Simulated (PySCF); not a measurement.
# One shape, several levels: triplet C2Si

We compute a comparison of 6 runs (UHF/3-21G, UB3LYP/6-31G*, UB2PLYP/def2-TZVP, UCAM-B3LYP/def2-TZVP, UM06-2X/def2-TZVP, USCS-MP2/def2-TZVP) of triplet C2Si. The job is set up through a Python script.

The results are computed with PySCF 2.14.0.

1 further run of the same task is left out (set aside as unsound or not needed). Runs told in other sessions of the task aren't counted.

### Step 1. Starting point

The species is C2Si (3 atoms), meant as a triplet with charge 0. The coordinates come from a GFN2-xTB relaxation. That shape belongs to the parent species and isn't relaxed for this state.

Bond lengths: C1–C2 1.259 Å, C2–Si3 1.781 Å. Angles: C1–C2–Si3 180.0°.

### Step 2. A single-point energy at UHF/3-21G (run 1)

File geometry.xyz:

```xyz
3

C     -1.111830     0.737510    -0.522770
C     -0.135170     0.089220    -0.063600
Si     1.247000    -0.826740     0.586370
```

File calc.py:

```python
from pyscf import gto, scf

mol = gto.M(
    atom='geometry.xyz',
    max_memory=1860,
    verbose=3,
    charge=0,
    spin=2,
    basis='3-21g',
)

mf = scf.UHF(mol)
mf.conv_tol = 1e-10
mf.kernel()
if not mf.converged:
    mf = mf.newton().run(mf.mo_coeff, mf.mo_occ)

e_tot = mf.e_tot
print(f'total energy: {e_tot:.8f} hartree')
```

Started as:

```bash
$ OMP_NUM_THREADS=1 python calc.py
```

Standard output:

```text
WARN: HOMO -0.0606086680129249 >= LUMO -0.226675559602862

converged SCF energy = -362.544284396985  <S^2> = 2.5826199  2S+1 = 3.3660778
total energy: -362.54428440 hartree
```

Run time: 0.58 s. Hardware: 1 thread of Arm Neoverse V2, shared host; peak memory 0.099 GiB.

### Step 3. A single-point energy at UB3LYP/6-31G(d) (spherical functions) (run 2)

File job.py:

```python
from pyscf import gto, dft

mol = gto.M(
    atom='''
C       -1.111830       0.737510      -0.522770
C       -0.135170       0.089220      -0.063600
Si       1.247000      -0.826740       0.586370
''',
    verbose=4,
    spin=2,
    basis='6-31g*',
    max_memory=1860,
    charge=0,
)

calc0 = dft.UKS(mol, xc='b3lyp')
calc0.grids.level = 5
calc0.conv_tol = 1e-10
calc0.kernel()
if not calc0.converged:
    calc0 = calc0.newton().run(calc0.mo_coeff, calc0.mo_occ)

e_final = calc0.e_tot
print('E(%s) = %.9f' % ('B3LYP', e_final))
```

Started as:

```bash
$ OMP_NUM_THREADS=1 python job.py
```

Standard output:

```text
PySCF version 2.14.0

[INPUT] num. atoms = 3
[INPUT] num. electrons = 26
[INPUT] charge = 0
[INPUT] spin (= nelec alpha-beta = 2S) = 2
[INPUT] symmetry False subgroup None
[INPUT] Mole.unit = angstrom
[INPUT] Symbol           X                Y                Z      unit          X                Y                Z       unit  Magmom
[INPUT]  1 C     -1.111830000000   0.737510000000  -0.522770000000 AA   -2.101054197075   1.393691914128  -0.987892126139 Bohr   0.0
[INPUT]  2 C     -0.135170000000   0.089220000000  -0.063600000000 AA   -0.255434280257   0.168601364834  -0.120186581522 Bohr   0.0
[INPUT]  3 Si     1.247000000000  -0.826740000000   0.586370000000 AA    2.356488477333  -1.562312176223   1.108078707661 Bohr   0.0

[... 43 lines left out ...]
[... the frontier-level lines of each cycle are left out ...]
[... 15 lines left out ...]
[... 11 lines left out ...]
[... 11 lines left out ...]
[... 11 lines left out ...]
[... 11 lines left out ...]
[... 1 line left out ...]
cycle= 12 E= -365.447774007544  delta_E= -2.57e-09  |g|= 9.91e-06  |ddm|= 0.000138


cycle= 13 E= -365.447774007698  delta_E= -1.54e-10  |g|= 5.27e-06  |ddm|= 4.03e-05


cycle= 14 E= -365.447774007731  delta_E= -3.31e-11  |g|= 9.39e-07  |ddm|= 1.09e-05


Extra cycle  E= -365.447774007733  delta_E= -2.27e-12  |g|= 8.59e-07  |ddm|= 2.45e-06
converged SCF energy = -365.447774007733  <S^2> = 2.0439933  2S+1 = 3.0291869
E(B3LYP) = -365.447774008
```

Run time: 8.1 s. Hardware: 1 thread of Arm Neoverse V2, shared host; peak memory 0.27 GiB.

Runs 3 to 5 aren't shown in full; the table further down has their settings and results.

### Step 4. The energy at USCS-MP2/def2-TZVP (run 6)

File input.py:

```python
from pyscf import gto, mp

molecule = gto.Mole()
molecule.atom = '''
C       -1.111830       0.737510      -0.522770
C       -0.135170       0.089220      -0.063600
Si       1.247000      -0.826740       0.586370
'''
molecule.basis = 'def2-tzvp'
molecule.spin = 2
molecule.charge = 0
molecule.max_memory = 1860
molecule.verbose = 3
molecule.build()

mf = molecule.UHF()
mf.conv_tol = 1e-10
mf.kernel()
if not mf.converged:
    mf = mf.newton().run(mf.mo_coeff, mf.mo_occ)

pt = mp.MP2(mf, frozen=7).run()
etot = mf.e_tot + 1.2 * pt.e_corr_os + pt.e_corr_ss / 3
print('E(%s) = %.9f' % ('SCS-MP2', etot))
```

Started as:

```bash
$ OMP_NUM_THREADS=1 python input.py
```

Standard output:

```text
WARN: HOMO -0.0616448479137981 >= LUMO -0.230557810895316

converged SCF energy = -364.501766842685  <S^2> = 2.578742  2S+1 = 3.3637729
E(UMP2) = -364.790246545121  E_corr = -0.288479702436535
E(SCS-UMP2) = -364.780743110031  E_corr = -0.278976267345918
E(SCS-MP2) = -364.780743110
```

It took 4.5 s on 1 thread of Arm Neoverse V2, shared host; peak memory 0.23 GiB.

### Step 5. The series

| run | level | integration grid | frozen core orbitals | energy (Eh) | dipole moment (D) of the reference | HOMO energy (eV) | LUMO energy (eV) | wall time |
| --- | --- | --- | --- | --- | --- | --- | --- | --- |
| 1 | UHF/3-21G | – | – | -362.544284 | 0.68 | -7.86 | -0.23 | 0.58 s |
| 2 | UB3LYP/6-31G* (spherical functions) | 5 | – | -365.447774 | 0.28 | -5.15 | – | 8.1 s |
| 3 | UB2PLYP/def2-TZVP | 5 | 7 | -365.296694 | 0.13 | -6.33 | -3.24 | 26 s |
| 4 | UCAM-B3LYP/def2-TZVP | 5 | – | -365.438496 | 0.40 | -6.65 | -4.04 | 36 s |
| 5 | UM06-2X/def2-TZVP | 5 | – | -365.434404 | 0.38 | -6.20 | -3.90 | 69 s |
| 6 | USCS-MP2/def2-TZVP | – | 7 | -364.780743 | 0.33 | -8.02 | -0.15 | 4.5 s |

### Step 6. Summary of results

| quantity | value |
| --- | --- |
| run 6: total energy | -364.78074 Eh |
| run 6: dipole moment (Hartree–Fock density) | 0.33 D |
| run 6: HOMO energy (Hartree–Fock orbitals) (highest over α and β) | -8.02 eV |
| run 6: LUMO energy (Hartree–Fock orbitals) (lowest over α and β) | -0.15 eV |
| run 6: correlation energy (7 core orbitals frozen) | -279.0 mEh |
| run 6: ⟨S²⟩ of the reference determinant | 2.579 |

**Reading.** Over runs 1, 2, 3, 4, 5 the dipole moment (its size) runs from 0.13 D (UB2PLYP/def2-TZVP) to 0.68 D (UHF/3-21G). The two ends differ in method and basis. The two dipoles point in opposite directions. A double hybrid's value is that of its SCF part. Totals of different functionals can't be ranked against each other. Spin contamination of the reference: run 1 ⟨S²⟩ = 2.58, run 6 ⟨S²⟩ = 2.58, run 3 ⟨S²⟩ = 2.15. All runs together took 2.4 min, the longest 69 s.
